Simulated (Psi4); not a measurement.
# H2CO (formaldehyde) at 3 levels

We compute a comparison of 3 runs (BLYP/def2-TZVPP, TPSS/def2-TZVPP, r2SCAN/def2-TZVPP) of H2CO (formaldehyde). 

The results are computed with Psi4 1.11.

### 1 Starting point

The species is H2CO (4 atoms), meant as a singlet with charge 0. As SMILES, `C=O`. The C1–H3 distance was set to 1.441 Å, away from the relaxed value.

Bond lengths: C1–O2 1.195 Å, C1–H4 1.109 Å. Angles: O2–C1–H4 122.0°. A long bond or contact: C1–H3 1.441 Å.

### 2 Energy and gradient at BLYP/def2-TZVPP (run 1)

Contents of ch2o.json:

```json
{
  "schema_name": "qcschema_input",
  "schema_version": 1,
  "molecule": {
    "schema_name": "qcschema_molecule",
    "schema_version": 2,
    "symbols": ["C", "O", "H", "H"],
    "geometry": [0.30198768, -0.32271987, 0.44005674, 1.61496939, 0.71020443, 1.96053038, -1.02952279, 1.05767971, -1.4938285, 0.03459144, -2.40085169, 0.43211989],
    "molecular_charge": 0,
    "molecular_multiplicity": 1,
    "fix_symmetry": "c1"
  },
  "driver": "gradient",
  "model": {
    "method": "blyp",
    "basis": "def2-TZVPP"
  },
  "keywords": {
    "puream": true,
    "e_convergence": 1e-09,
    "d_convergence": 1e-08,
    "scf_type": "pk",
    "dft_radial_points": 99,
    "dft_spherical_points": 590,
    "scf_properties": ["MAYER_INDICES", "LOWDIN_CHARGES", "QUADRUPOLE"]
  }
}
```

The run is started by

```sh
$ psi4 --qcschema ch2o.json -n 1 --memory 1600MB
```

stdout:

```text
[...]
  Running in c1 symmetry.
[...]
  Nuclear repulsion =   30.492683606738275
[...]
  Multiplicity = 1
[...]
  Nalpha       = 8
  Nbeta        = 8
[...]
    Number of basis functions: 90
[...]
   @RKS iter   1:  -114.29898601562334   -2.45630e-01   7.63108e-03 DIIS/ADIIS
[...]
   @RKS iter  11:  -114.50038070216881   -3.22586e-12   1.64112e-09 DIIS
[...]
    Orbital Energies [Eh]
    ---------------------
    Doubly Occupied:
       1A    -18.810177     2A    -10.030620     3A     -0.987668
       4A     -0.554026     5A     -0.427178     6A     -0.397946
       7A     -0.375831     8A     -0.232795
[...]
  @RKS Final Energy:  -114.50038070216881
   => Energetics <=
    Nuclear Repulsion Energy =             30.4926836067382752
    One-Electron Energy =                -215.8473877523256874
    Two-Electron Energy =                  85.4549323924735802
    DFT Exchange-Correlation Energy =     -14.6006089490549691
    Empirical Dispersion Energy =           0.0000000000000000
    VV10 Nonlocal Energy =                  0.0000000000000000
    Total Energy =                       -114.5003807021688118
[...]
  -Total Gradient:
     Atom            X                  Y                   Z
    ------   -----------------  -----------------  -----------------
       1        0.027068625185    -0.033190696399     0.040133660142
       2        0.001029184591    -0.002795562339     0.001777246239
       3       -0.032029475976     0.035736528417    -0.046926026987
       4        0.003931577394     0.000249348438     0.005015068398
[...]
```

The result, in JSON:

```text
{
 "driver": "gradient",
 "model": {
  "method": "blyp",
  "basis": "def2-TZVPP"
 },
 "success": true,
 "return_result": [0.027068625185336093, -0.033190696398730624, 0.040133660142397054, 0.0010291845905173735, -0.0027955623389898654, 0.0017772462389174515, -0.03202947597568774, 0.03573652841674903, -0.04692602698713845, 0.0039315773936029995, 0.0002493484384470668, 0.005015068398222985],
 "properties": {
  "calcinfo_nbasis": 90,
  "calcinfo_nmo": 90,
  "calcinfo_nalpha": 8,
  "calcinfo_nbeta": 8,
  "calcinfo_natom": 4,
  "nuclear_repulsion_energy": 30.492683606738275,
  "return_energy": -114.50038070216881,
  "return_gradient": [0.027068625185336093, -0.033190696398730624, 0.040133660142397054, 0.0010291845905173735, -0.0027955623389898654, 0.0017772462389174515, -0.03202947597568774, 0.03573652841674903, -0.04692602698713845, 0.0039315773936029995, 0.0002493484384470668, 0.005015068398222985],
  "scf_one_electron_energy": -215.8473877523257,
  "scf_two_electron_energy": 85.45493239247358,
  "scf_xc_energy": -14.600608949054969,
  "scf_dipole_moment": [-0.3556491038989493, -0.507121306410211, -0.3751306046076248],
  "scf_total_energy": -114.50038070216881,
  "scf_total_gradient": [0.027068625185336093, -0.033190696398730624, 0.040133660142397054, 0.0010291845905173735, -0.0027955623389898654, 0.0017772462389174515, -0.03202947597568774, 0.03573652841674903, -0.04692602698713845, 0.0039315773936029995, 0.0002493484384470668, 0.005015068398222985],
  "scf_iterations": 11
 }
}
```

Run time: 11 s. Hardware: 1 thread of AMD EPYC 9B14 (Zen 4), shared host; peak memory 0.88 GiB.

### 3 The energy at TPSS/def2-TZVPP (run 2)

Contents of job.json:

```json
{
 "schema_name": "qcschema_input",
 "schema_version": 1,
 "molecule": {
  "schema_name": "qcschema_molecule",
  "schema_version": 2,
  "symbols": ["C", "O", "H", "H"],
  "geometry": [0.30198768, -0.32271987, 0.44005674, 1.61496939, 0.71020443, 1.96053038, -1.02952279, 1.05767971, -1.4938285, 0.03459144, -2.40085169, 0.43211989],
  "molecular_charge": 0,
  "molecular_multiplicity": 1,
  "fix_symmetry": "c1"
 },
 "driver": "energy",
 "model": {
  "method": "tpss",
  "basis": "def2-TZVPP"
 },
 "keywords": {
  "puream": true,
  "e_convergence": 1e-09,
  "d_convergence": 1e-08,
  "scf_type": "pk",
  "dft_radial_points": 99,
  "dft_spherical_points": 590
 }
}
```

The run is started by

```sh
$ psi4 --qcschema job.json -n 1 --memory 1600MB
```

stdout:

```text
[...]
  Running in c1 symmetry.
[...]
  Nuclear repulsion =   30.492683606738275
[...]
  Multiplicity = 1
[...]
  Nalpha       = 8
  Nbeta        = 8
[...]
    Number of basis functions: 90
[...]
   @RKS iter   1:  -114.37126246177603   -3.02645e-01   6.99045e-03 DIIS/ADIIS
[...]
   @RKS iter  10:  -114.53738451057362   -5.62181e-11   9.88366e-09 DIIS
[...]
    Orbital Energies [Eh]
    ---------------------
    Doubly Occupied:
       1A    -18.919133     2A    -10.110096     3A     -1.012045
       4A     -0.572554     5A     -0.436738     6A     -0.405672
       7A     -0.380581     8A     -0.239064
[...]
  @RKS Final Energy:  -114.53738451057362
   => Energetics <=
    Nuclear Repulsion Energy =             30.4926836067382752
    One-Electron Energy =                -215.8727864173992543
    Two-Electron Energy =                  85.4875182882300635
    DFT Exchange-Correlation Energy =     -14.6447999881426956
    Empirical Dispersion Energy =           0.0000000000000000
    VV10 Nonlocal Energy =                  0.0000000000000000
    Total Energy =                       -114.5373845105736166
[...]
 Multipole Moments:
 ------------------------------------------------------------------------------------
     Multipole            Electronic (a.u.)      Nuclear  (a.u.)        Total (a.u.)
 ------------------------------------------------------------------------------------
 L = 1.  Multiply by 2.5417464519 to convert [e a0] to [Debye]
 Dipole X            :          1.0676438           -1.4325391           -0.3648953
 Dipole Y            :          0.3580484           -0.8678181           -0.5097696
 Dipole Z            :          1.3140926           -1.7006765           -0.3865839
 Magnitude           :                                                    0.7365194
[...]
```

The result, in JSON:

```text
{
 "driver": "energy",
 "model": {
  "method": "tpss",
  "basis": "def2-TZVPP"
 },
 "success": true,
 "return_result": -114.53738451057362,
 "properties": {
  "calcinfo_nbasis": 90,
  "calcinfo_nmo": 90,
  "calcinfo_nalpha": 8,
  "calcinfo_nbeta": 8,
  "calcinfo_natom": 4,
  "nuclear_repulsion_energy": 30.492683606738275,
  "return_energy": -114.53738451057362,
  "scf_one_electron_energy": -215.87278641739925,
  "scf_two_electron_energy": 85.48751828823006,
  "scf_xc_energy": -14.644799988142696,
  "scf_dipole_moment": [-0.3648952791183624, -0.5097696361640889, -0.3865839328083245],
  "scf_total_energy": -114.53738451057362,
  "scf_iterations": 10
 }
}
```

Run time: 20 s. Hardware: 1 thread of AMD EPYC 9B14 (Zen 4), shared host; peak memory 0.8 GiB.

### 4 The energy at r2SCAN/def2-TZVPP (run 3)

Contents of job.py:

```python
import psi4

psi4.set_memory('1600 MB')
psi4.set_num_threads(1)
psi4.set_output_file('psi4.out', False)

geom = psi4.geometry("""
0 1
C      0.30198768    -0.32271987     0.44005674
O      1.61496939     0.71020443     1.96053038
H     -1.02952279     1.05767971    -1.49382850
H      0.03459144    -2.40085169     0.43211989
units au
symmetry c1
no_reorient
no_com
""")

psi4.set_options({
    'basis': 'def2-TZVPP',
    'reference': 'rks',
    'puream': True,
    'e_convergence': 1e-09,
    'd_convergence': 1e-08,
    'scf_type': 'pk',
    'dft_radial_points': 99,
    'dft_spherical_points': 590,
})

e, wfn = psi4.energy("r2scan", return_wfn=True)
psi4.oeprop(wfn, "MAYER_INDICES", "WIBERG_LOWDIN_INDICES", "QUADRUPOLE")
print(f'total energy {e:.8f} hartree = {e * 27.211386:.5f} eV')
```

The run is started by

```sh
$ python job.py
```

psi4.out:

```text
[...]
  Running in c1 symmetry.
[...]
  Nuclear repulsion =   30.492683606738275
[...]
  Multiplicity = 1
[...]
  Nalpha       = 8
  Nbeta        = 8
[...]
    Number of basis functions: 90
[...]
   @RKS iter   1:  -114.30454725546231   -3.32391e-01   6.63904e-03 ADIIS/DIIS
[...]
   @RKS iter  11:  -114.45494453402377   -7.10543e-13   1.89049e-09 DIIS
[...]
  @RKS Final Energy:  -114.45494453402377
   => Energetics <=
    Nuclear Repulsion Energy =             30.4926836067382752
    One-Electron Energy =                -215.8491027931007693
    Two-Electron Energy =                  85.4568942340342801
    DFT Exchange-Correlation Energy =     -14.5554195816955456
    Empirical Dispersion Energy =           0.0000000000000000
    VV10 Nonlocal Energy =                  0.0000000000000000
    Total Energy =                       -114.4549445340237668
[...]
 Multipole Moments:
 ------------------------------------------------------------------------------------
     Multipole            Electronic (a.u.)      Nuclear  (a.u.)        Total (a.u.)
 ------------------------------------------------------------------------------------
 L = 1.  Multiply by 2.5417464519 to convert [e a0] to [Debye]
 Dipole X            :        -14.1134738           13.7367498           -0.3767239
 Dipole Y            :         -2.9229584            2.4021442           -0.5208142
 Dipole Z            :        -17.6628757           17.2628749           -0.4000009
 Magnitude           :                                                    0.7570793
 L = 2.  Multiply by 1.3450342976 to convert [e a0^2] to [Debye ang]
 Quadrupole XX       :        -32.2967148           22.4733021           -9.8234127
 Quadrupole XY       :         -7.8783973            7.4189685           -0.4594289
[...]
```

On the terminal:

```text
total energy -114.45494453 hartree = -3114.47768 eV
```

It took 20 s on 1 thread of AMD EPYC 9B14 (Zen 4), shared host; peak memory 0.79 GiB.

### 5 Overview of the runs

| run | level | task | energy (Eh) | dipole moment (D) | HOMO energy (eV) | LUMO energy (eV) | wall time |
| --- | --- | --- | --- | --- | --- | --- | --- |
| 1 | BLYP/def2-TZVPP | gradient | -114.500381 | 1.84 | -6.33 | -2.53 | 11 s |
| 2 | TPSS/def2-TZVPP | energy | -114.537385 | 1.87 | -6.51 | -2.40 | 20 s |
| 3 | r2SCAN/def2-TZVPP | energy | -114.454945 | 1.92 | -6.66 | -2.35 | 20 s |

### 6 Results

```
            quantity          value
 run 3: total energy  -114.45494 Eh
run 3: dipole moment         1.92 D
  run 3: HOMO energy       -6.66 eV
  run 3: LUMO energy       -2.35 eV
run 3: HOMO–LUMO gap        4.31 eV
```

In words: The dipole moment (its size) runs from 1.84 D (BLYP/def2-TZVPP) to 1.92 D (r2SCAN/def2-TZVPP). The HOMO–LUMO gap runs from 3.81 eV (BLYP/def2-TZVPP) to 4.31 eV (r2SCAN/def2-TZVPP). Totals of different functionals can't be ranked against each other. All runs together took 51 s, the longest 20 s.
